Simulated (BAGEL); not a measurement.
# One shape, several levels: triplet C4H3Cl

Wanted: a comparison of 3 runs (ROHF/6-31G*, UHF/6-31G*, ROHF/cc-pVDZ) of triplet C4H3Cl. 

Program for the calculation: BAGEL 1.2.2.

1 further run of the same task is left out (it didn't finish). Runs told in other sessions of the task aren't counted.

## (1) Starting point

The species is C4H3Cl (8 atoms), meant as a triplet with charge 0. As SMILES of the parent species, `ClC=C1C=C1`. The shape is that of a PBE0-D4/def2-TZVP optimisation. That shape belongs to the parent species and isn't relaxed for this state.

Bond lengths: Cl1–C2 1.734 Å, C2–C3 1.318 Å, C3–C4 1.430 Å, C3–C5 1.430 Å, C4–C5 1.312 Å, C2–H6 1.079 Å, C4–H7 1.078 Å, C5–H8 1.077 Å. Some angles: Cl1–C2–C3 121.4°, C2–C3–C4 152.9°, C2–C3–C5 152.5°, C4–C3–C5 54.6°, C3–C4–C5 62.7°, C3–C5–C4 62.7°, Cl1–C2–H6 114.7°, C3–C2–H6 123.9°, C3–C4–H7 148.5°, C5–C4–H7 148.8°.

## (2) A single-point energy at ROHF/6-31G(d) (density fitting with qzvpp-jkfit, spherical functions) (run 1)

hf.json

```json
{ "bagel" : [

{
  "title" : "molecule",
  "basis" : "6-31gs.json",
  "df_basis" : "qzvpp-jkfit",
  "angstrom" : "true",
  "geometry" : [
    { "atom" : "Cl", "xyz" : [   -1.793600,    0.903600,    1.792300 ] },
    { "atom" : "C", "xyz" : [   -0.542400,    1.134500,    0.613700 ] },
    { "atom" : "C", "xyz" : [    0.017200,    0.112300,   -0.003000 ] },
    { "atom" : "C", "xyz" : [    0.939400,   -0.465900,   -0.931000 ] },
    { "atom" : "C", "xyz" : [    0.168100,   -1.286300,   -0.258600 ] },
    { "atom" : "H", "xyz" : [   -0.273000,    2.164500,    0.438000 ] },
    { "atom" : "H", "xyz" : [    1.717000,   -0.324100,   -1.663300 ] },
    { "atom" : "H", "xyz" : [   -0.140400,   -2.295700,   -0.043900 ] }
  ]
},
{ "title" : "rohf", "nopen" : 2 },
{ "title" : "print", "file" : "orbitals.molden", "orbitals" : "true" }

]}
```

The basis set 6-31G* is read from a file made from the Basis Set Exchange's data (not shown).

Command:

```console
$ BAGEL_NUM_THREADS=1 BAGEL hf.json > hf.out
```

The log of the run:

```text
* using 1 threads per process

  ===============================================================
  ===============================================================

  *** Geometry ***

  { "atom" : "Cl", "xyz" : [     -3.389413,      1.707557,      3.386956 ] },
  { "atom" : "C", "xyz" : [     -1.024987,      2.143894,      1.159725 ] },
  { "atom" : "C", "xyz" : [      0.032503,      0.212216,     -0.005669 ] },
[... 4 lines of this table left out ...]
  { "atom" : "H", "xyz" : [     -0.265318,     -4.338244,     -0.082959 ] },

  Number of auxiliary basis functions:      482

  Since a DF basis is specified, we compute 2- and 3-index integrals:
    o Being stored without compression. Storage requirement is 0.025 GB

  Number of basis functions:       80
  Number of electrons      :       44

    * METHOD: MOLECULE                             0.21

  *** Open-shell HF ***

  === Nuclear Repulsion ===
   177.0529570084

      * DIIS with orbital gradients will be used.

  === ROHF iteration (6-31gs.json) ===
      0       -612.32275470          0.02940870           0.10
      1       -612.40806489          0.01843167           0.11
      2       -612.42647987          0.01281067           0.10
[... 22 lines of this table left out ...]
     25       -612.44443103          0.00000001           0.10
    * SCF iteration converged.

    * S^2 (ROHF) is 2.0000

    * Permanent dipole moment:
           (   -0.153336,    -0.453627,     0.110539) a.u.

    * METHOD: ROHF                                 2.79

    * METHOD: PRINT                                0.02

  ===============================================================
```

It took 3.3 s on 1 thread of AMD EPYC 9B14 (Zen 4), shared host.

## (3) The energy at UHF/6-31G(d) (density fitting with qzvpp-jkfit, spherical functions) (run 2)

job.json

```json
{ "bagel": [

{
  "title": "molecule",
  "basis": "6-31gs.json",
  "df_basis": "qzvpp-jkfit",
  "angstrom": "true",
  "geometry": [
    { "atom": "Cl", "xyz": [      -1.793600,       0.903600,       1.792300 ] },
    { "atom": "C", "xyz": [      -0.542400,       1.134500,       0.613700 ] },
    { "atom": "C", "xyz": [       0.017200,       0.112300,      -0.003000 ] },
    { "atom": "C", "xyz": [       0.939400,      -0.465900,      -0.931000 ] },
    { "atom": "C", "xyz": [       0.168100,      -1.286300,      -0.258600 ] },
    { "atom": "H", "xyz": [      -0.273000,       2.164500,       0.438000 ] },
    { "atom": "H", "xyz": [       1.717000,      -0.324100,      -1.663300 ] },
    { "atom": "H", "xyz": [      -0.140400,      -2.295700,      -0.043900 ] }
  ]
},

{ "title": "uhf", "nopen": 2 },

{ "title": "print", "file": "orbitals.molden", "orbitals": "true" }

]}
```

The basis set 6-31G* is read from a file made from the Basis Set Exchange's data (not shown).

Command:

```console
$ BAGEL_NUM_THREADS=1 BAGEL job.json > job.out
```

The log of the run:

```text
* using 1 threads per process

  ===============================================================
  ===============================================================

  *** Geometry ***

  { "atom" : "Cl", "xyz" : [     -3.389413,      1.707557,      3.386956 ] },
  { "atom" : "C", "xyz" : [     -1.024987,      2.143894,      1.159725 ] },
  { "atom" : "C", "xyz" : [      0.032503,      0.212216,     -0.005669 ] },
[... 4 lines of this table left out ...]
  { "atom" : "H", "xyz" : [     -0.265318,     -4.338244,     -0.082959 ] },

  Number of auxiliary basis functions:      482

  Since a DF basis is specified, we compute 2- and 3-index integrals:
    o Being stored without compression. Storage requirement is 0.025 GB

  Number of basis functions:       80
  Number of electrons      :       44

    * METHOD: MOLECULE                             0.21

  *** Open-shell HF ***

  === Nuclear Repulsion ===
   177.0529570084

      * DIIS with orbital gradients will be used.

  === UHF iteration (6-31gs.json) ===
      0       -612.32275470          0.02940870           0.10
      1       -612.42577225          0.01750092           0.11
      2       -612.45207644          0.01097937           0.11
[... 17 lines of this table left out ...]
     20       -612.47397160          0.00000001           0.10
    * SCF iteration converged.

    * S^2 (UHF) is 2.1863

    * Permanent dipole moment:
           (   -0.331130,    -0.224681,     0.298829) a.u.

    * METHOD: UHF                                  2.29

    * METHOD: PRINT                                0.02

  ===============================================================
```

Wall time 2.7 s (1 thread of AMD EPYC 9B14 (Zen 4), shared host).

## (4) The energy at ROHF/cc-pVDZ (density fitting with qzvpp-jkfit) (run 3)

input.json

```json
{ "bagel": [

{
  "title": "molecule",
  "basis": "cc-pvdz.json",
  "df_basis": "qzvpp-jkfit",
  "angstrom": true,
  "geometry": [
    { "atom": "Cl", "xyz": [      -1.793600,       0.903600,       1.792300 ] },
    { "atom": "C", "xyz": [      -0.542400,       1.134500,       0.613700 ] },
    { "atom": "C", "xyz": [       0.017200,       0.112300,      -0.003000 ] },
    { "atom": "C", "xyz": [       0.939400,      -0.465900,      -0.931000 ] },
    { "atom": "C", "xyz": [       0.168100,      -1.286300,      -0.258600 ] },
    { "atom": "H", "xyz": [      -0.273000,       2.164500,       0.438000 ] },
    { "atom": "H", "xyz": [       1.717000,      -0.324100,      -1.663300 ] },
    { "atom": "H", "xyz": [      -0.140400,      -2.295700,      -0.043900 ] }
  ]
},

{ "title": "rohf", "nopen": 2 },

{ "title": "print", "file": "orbitals.molden", "orbitals": true }

]}
```

The basis set cc-pVDZ is read from a file made from the Basis Set Exchange's data (not shown).

Command:

```console
$ BAGEL_NUM_THREADS=1 BAGEL input.json > input.out
```

The log of the run:

```text
* using 1 threads per process

  ===============================================================
  ===============================================================

  *** Geometry ***

  { "atom" : "Cl", "xyz" : [     -3.389413,      1.707557,      3.386956 ] },
  { "atom" : "C", "xyz" : [     -1.024987,      2.143894,      1.159725 ] },
  { "atom" : "C", "xyz" : [      0.032503,      0.212216,     -0.005669 ] },
[... 4 lines of this table left out ...]
  { "atom" : "H", "xyz" : [     -0.265318,     -4.338244,     -0.082959 ] },

  Number of auxiliary basis functions:      482

  Since a DF basis is specified, we compute 2- and 3-index integrals:
    o Being stored without compression. Storage requirement is 0.031 GB

  Number of basis functions:       89
  Number of electrons      :       44

    * METHOD: MOLECULE                             0.21

  *** Open-shell HF ***

  === Nuclear Repulsion ===
   177.0529570084

      * DIIS with orbital gradients will be used.

  === ROHF iteration (cc-pvdz.json) ===
      0       -612.34670165          0.02623116           0.12
      1       -612.44211509          0.01785128           0.12
      2       -612.46213505          0.01220607           0.12
[... 20 lines of this table left out ...]
     23       -612.48210341          0.00000001           0.13
    * SCF iteration converged.

    * S^2 (ROHF) is 2.0000

    * Permanent dipole moment:
           (   -0.105846,    -0.487529,     0.062414) a.u.

    * METHOD: ROHF                                 3.25

    * METHOD: PRINT                                0.03

  ===============================================================
```

Run time: 4 s. Hardware: 1 thread of AMD EPYC 9B14 (Zen 4), shared host.

## (5) Overview of the runs

```
run                                                                level  energy (Eh)  dipole moment (D)   ⟨S²⟩  wall time
  1  ROHF/6-31G* (density fitting with qzvpp-jkfit, spherical functions)  -612.444431               1.25  2.000      3.3 s
  2   UHF/6-31G* (density fitting with qzvpp-jkfit, spherical functions)  -612.473972               1.27  2.186      2.7 s
  3                      ROHF/cc-pVDZ (density fitting with qzvpp-jkfit)  -612.482103               1.28  2.000        4 s
```

## (6) Summary of results

```
            quantity          value
 run 3: total energy  -612.48210 Eh
run 3: dipole moment         1.28 D
         run 3: ⟨S²⟩          2.000
```

The dipole moment (its size) runs from 1.25 D (ROHF/6-31G*) to 1.28 D (ROHF/cc-pVDZ). Spin contamination of the reference: run 2 ⟨S²⟩ = 2.19. All runs together took 10 s, the longest 4 s.
